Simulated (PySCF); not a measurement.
# CN (SMILES [C]#N) at RPA@PBE/STO-3G

Aim: the vertical doublet–quartet gap of CN at RPA@PBE/STO-3G, from 2 runs. Input form: a Python script.

The results are computed with PySCF 2.14.0.

### 1 The system as given

CN: 2 atoms, total charge 0, spin state doublet. SMILES: `[C]#N`. Geometry: relaxed at PBE0-D4/def2-TZVP.

Bond lengths: C1–N2 1.160 Å.

### 2 The energy at RPA@PBE/STO-3G

Input file calc.py:

```python
from pyscf import gto, dft
from pyscf.gw.urpa import URPA

system = gto.M(
    atom='C 0.495600 -0.160400 0.255200; N -0.495600 0.160400 -0.255200',
    basis='sto-3g',
    max_memory=1860,
    charge=0,
    verbose=3,
    spin=1,
)

mf = dft.UKS(system)
mf.xc = 'pbe'
mf.conv_tol = 1e-10
mf.grids.level = 5
mf.kernel()
if not mf.converged:
    mf = mf.newton().run(mf.mo_coeff, mf.mo_occ)

rpa = URPA(mf, frozen=2)
rpa.kernel()
e_exx = mf.to_hf().energy_tot(mf.make_rdm1())
e_tot = e_exx + rpa.e_corr
print('Final energy', e_tot)
```

Launch:

```sh
OMP_NUM_THREADS=1 python calc.py
```

Output:

```text
converged SCF energy = -91.4030129567095  <S^2> = 0.75341976  2S+1 = 2.0034168
E(URPA) = -91.2270273818164  E_corr = -0.237459613795986  E_hf = -90.9895677680204
Final energy -91.22430131033529
```

Run time: 1.9 s. Hardware: 1 thread of Arm Neoverse V1, shared host; peak memory 0.15 GiB.

### 3 The quartet, same level

Input file start.xyz:

```xyz
2
CN
C      0.495600    -0.160400     0.255200
N     -0.495600     0.160400    -0.255200
```

Input file calc.py:

```python
from pyscf import gto, dft
from pyscf.gw.urpa import URPA

molecule = gto.M(
    atom='start.xyz',
    max_memory=1860,
    spin=3,
    basis='sto-3g',
    charge=0,
    verbose=3,
)

ks = dft.UKS(molecule, xc='pbe')
ks.conv_tol = 1e-10
ks.grids.level = 5
ks.kernel()
if not ks.converged:
    ks = ks.newton().run(ks.mo_coeff, ks.mo_occ)

rpa = URPA(ks, frozen=2)
rpa.kernel()
e_exx = ks.to_hf().energy_tot(ks.make_rdm1())
e_tot = e_exx + rpa.e_corr
print('E = %.10f Eh' % e_tot)
```

Launch:

```sh
OMP_NUM_THREADS=1 python calc.py
```

Output:

```text
WARN: HOMO 0.0594786971710476 >= LUMO -0.30490393906693

WARN: HOMO 0.018968031920924 >= LUMO -0.21297945553819

WARN: HOMO 0.0203718327558891 >= LUMO -0.223055906173786

WARN: HOMO 0.0168296753620552 >= LUMO -0.220005456889146

WARN: HOMO 0.0280294376754504 >= LUMO -0.224859081012336

WARN: HOMO 0.0217826283740855 >= LUMO -0.216939640045932

WARN: HOMO 0.0122882463478315 >= LUMO -0.204491927899616

WARN: HOMO 0.0111577622078176 >= LUMO -0.198758625272256

WARN: HOMO 0.0128324143992218 >= LUMO -0.199579562105644

WARN: HOMO 0.0131292893280475 >= LUMO -0.199505083407612

WARN: HOMO 0.0133583880261503 >= LUMO -0.199677442485434

WARN: HOMO 0.0132403936268575 >= LUMO -0.199648955848711

WARN: HOMO 0.0132368706104046 >= LUMO -0.199647728362237

WARN: HOMO 0.0132378778787173 >= LUMO -0.199648112447827

converged SCF energy = -91.1255076061076  <S^2> = 3.7517675  2S+1 = 4.0008837
E(URPA) = -90.9421024411057  E_corr = -0.151271066810746  E_hf = -90.7908313742949
E = -90.9393726143 Eh
```

Run time: 2.2 s. Hardware: 1 thread of Arm Neoverse V1, shared host; peak memory 0.15 GiB.

### 4 What came out

Level: RPA@PBE/STO-3G, 2 core orbitals frozen.

```
                                                            quantity         value
                                               doublet: total energy  -91.22430 Eh
                      doublet: dipole moment (PBE Kohn–Sham density)        0.88 D
doublet: HOMO energy (PBE Kohn–Sham orbitals) (highest over α and β)      -7.17 eV
 doublet: LUMO energy (PBE Kohn–Sham orbitals) (lowest over α and β)      -4.95 eV
                           doublet: RPA correlation energy (valence)    -237.5 mEh
                                                       doublet: ⟨S²⟩         0.753
                                               quartet: total energy  -90.93937 Eh
                      quartet: dipole moment (PBE Kohn–Sham density)        0.85 D
quartet: HOMO energy (PBE Kohn–Sham orbitals) (highest over α and β)       0.36 eV
                           quartet: RPA correlation energy (valence)    -151.3 mEh
                                                       quartet: ⟨S²⟩         3.752
                    vertical energy of the quartet above the doublet      7.753 eV
```

**Reading.** At this shape the quartet lies 7.75 eV (179 kcal/mol) above the doublet.
